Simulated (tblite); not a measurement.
Species: C₅H₉P.
SMILES: `CC(C)(C)C#P`

Computed with GFN2-xTB (tblite): harmonic, unscaled wavenumbers at the GFN2-xTB geometry, gas phase. The method is semi-empirical: single wavenumbers can be off by several per cent or more.

Harmonic wavenumbers (cm⁻¹): 118.3, 118.3, 173.9, 231.3, 232.6, 337.8, 340.4, 340.8, 482.6, 482.7, 676.8, 882.4, 958.6, 958.8, 966.4, 1029.4, 1029.4, 1214.2, 1214.2, 1226.8, 1399.5, 1399.8, 1420.8, 1481.7, 1491.9, 1492.2, 1496.8, 1496.8, 1509.1, 1730.2, 3023.1, 3023.9, 3025.5, 3030.6, 3031.5, 3032.6, 3036.7, 3036.9, 3038.4.

A = 4559, B = 1679, C = 1679 MHz; mass 100.044 u (most abundant isotopes); point group C3v, symmetry number 3.

Zero-point energy?

Half the sum of the wavenumbers: 27607 cm⁻¹ = 78.93 kcal/mol.

Entropy at 500 K, 1 bar (ideal gas, RRHO, classical rotation)?

Translation 42.31, rotation 26.97, vibration 32.85: S = 102.1 cal/(mol K).

And Cp and H(500 K) − H(0)?

Cp = 42.23 cal/(mol K), of which vibrations give 34.28 (their classical limit is 39 R = 77.5); H(500 K) − H(0) = 12.83 kcal/mol without the zero-point energy, 8.86 from vibrations.

Which modes carry the vibrational entropy at 500 K?

118.3 cm⁻¹: 4.14; 118.3 cm⁻¹: 4.14; 173.9 cm⁻¹: 3.38; 231.3 cm⁻¹: 2.83; 232.6 cm⁻¹: 2.82; 337.8 cm⁻¹: 2.12 cal/(mol K); the other 33 give 13.42 together.

Blend soft modes into free rotors: weight 1/[1 + (100 cm⁻¹/ν̃)⁴] for the oscillator and the rest for a rotor with moment μB/(μ + B), μ = h/(8π²ν), B = 10⁻⁴⁴ kg m². What vibrational entropy results?

32.15 cal/(mol K) in place of 32.85, which changes −T·S at 500 K by +0.35 kcal/mol.

Hindered rotation and anharmonicity are outside this model.
